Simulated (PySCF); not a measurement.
An unknown is described by computed data only.

Formula: C4H7NO.

| Item | Value |
| --- | --- |
| 1H NMR | chemical shifts (computed TMS as zero) by class: 6.93 (1 H), 6.01 (1 H), 5.86 (1 H), 4.45 (1 H), 3.23 (3 H) ppm [GIAO PBE0/pcSseg-1] |
| Triplet | lowest triplet excitation (Tamm–Dancoff): 4.01 eV [TDA CAM-B3LYP/def2-SVPD] |
| XPS | C1s 290.5, C1s 290.8, C1s 291.8, C1s 293.4, N1s 405.7, O1s 536.6 eV [ΔSCF SCAN, pcX-2 on the ionised atom, pcseg-1 elsewhere, spin-free X2C] |
| Dipole | 3.68 D [CAM-B3LYP/def2-SVPD] |
| 13C NMR | chemical shifts (computed TMS as zero) by class: 165.1 (1 C), 137.1 (1 C), 137.0 (1 C), 26.4 (1 C) ppm [GIAO PBE0/pcSseg-1] |
| UV, first state | lowest singlet excitation: 4.95 eV (250 nm, f = 0.000) [TDDFT CAM-B3LYP/def2-SVPD] |
| Polarisability | 62.1 au [CAM-B3LYP/def2-SVPD] |
| Couplings | largest of the computed one-bond spin–spin couplings (means over like bonds): 13C–1H +168.9, 13C–1H +165.2, 13C–1H +159.0, 13C–1H +142.9 (×3), 15N–1H -94.0, 13C–13C +79.4, 13C–13C +67.9, 17O–13C +27.4 Hz [B3LYP/pcJ-1, spin–dipole term left out for some pairs] |
| Rotational structure | rotational constants A, B, C: 10.105, 2.246, 1.859 GHz [GFN2-xTB] |
| UV, strongest line | among the 8 lowest singlet transitions: S3 at 6.66 eV (186 nm, f = 0.459) [TDDFT CAM-B3LYP/def2-SVPD] |

Electronic properties: PySCF, gas phase, density fitting. Levels stand in brackets. The structure is a single GFN2-xTB conformer in the gas phase; no vibrational or solvent corrections. Each NMR value is the plain mean over a class of atoms that symmetry, rotation or inversion makes alike.

Task: Propose a structure and show how it fits.

Result: Numbering: `[CH2:1]=[CH:2][C:3](=[O:4])[NH:5][CH3:6]`. Its formula, C4H7NO, gives 2 degrees of unsaturation: 0 rings and 2 π bonds in the structure found. 4 carbons fall into 4 classes; from least to most shielded: amide carbonyl carbon [C3] (165.1 ppm), terminal =CH2 carbon [C1] (137.1 ppm), alkene CH carbon [C2] (137.0 ppm), N-methyl carbon [C6] (26.4 ppm). Hydrogen classes from least to most shielded: 1 H on a terminal =CH2 carbon, C1 (6.93 ppm), 1 H on a terminal =CH2 carbon, C1 (6.01 ppm), 1 H on an alkene CH carbon, C2 (5.86 ppm), 1 H on an amide nitrogen, N5 (4.45 ppm), 3 H on an N-methyl carbon, C6 (3.23 ppm, a mean of values up to 2.0 ppm apart in this geometry). The couplings run between: +168.9 Hz, terminal =CH2 carbon [C1] and its hydrogen; +165.2 Hz, terminal =CH2 carbon [C1] and its hydrogen; +159.0 Hz, alkene CH carbon [C2] and its hydrogen; +142.9 Hz, N-methyl carbon [C6] and its hydrogen (with 2 like pairs); -94.0 Hz, amide nitrogen [N5] and its hydrogen; +79.4 Hz, terminal =CH2 carbon [C1] and alkene CH carbon [C2]; +67.9 Hz, alkene CH carbon [C2] and amide carbonyl carbon [C3]; +27.4 Hz, amide oxygen [O4] and amide carbonyl carbon [C3]. The core levels belong to: C1s 290.5 eV, terminal =CH2 carbon [C1]; C1s 290.8 eV, alkene CH carbon [C2]; C1s 291.8 eV, N-methyl carbon [C6]; C1s 293.4 eV, amide carbonyl carbon [C3]; N1s 405.7 eV, amide nitrogen [N5]; O1s 536.6 eV, amide oxygen [O4]. The optimised geometry has point group Cs and is an asymmetric top. Structure: `C(=C)C(=O)NC` (N-methylacrylamide). Computed isomers that give other values at the same levels: `CC1=NCCO1` (rotational constant A: 7.866 GHz; this holds for the one conformer computed); `NC(=O)C1CC1` (13C chemical shifts (computed TMS as zero) by class: 174.9 (1 C), 15.5 (1 C), 9.8 (2 C) ppm); `[H]/N=C(\C=C)OC` (13C chemical shifts (computed TMS as zero) by class: 170.6 (1 C), 137.7 (1 C), 131.0 (1 C), 55.5 (1 C) ppm). The assignments are read from this structure; whether some other isomer fits the data as well wasn't checked.

The values belong to the conformer `[CH2:1]=[CH:2][C:3](=[O:4])[NH:5][CH3:6]`: C1–C2–C3–O4 0°, C2–C3–N5–C6 180°.

Run times: 7 timed runs behind this (inputs of 13 atoms) needed 9.7 to 48 s of wall time each (median 23 s), on one thread of Arm Neoverse N1 (where recorded). Among them: PBE0/pcSseg-1 NMR shielding (3 runs), 9.7 to 28 s each; TDDFT CAM-B3LYP/def2-SVPD, 19 s; B3LYP/pcJ-1 indirect spin-spin coupling, 23 s. Each time covers all that its run computed. Some hosts were shared with other jobs.
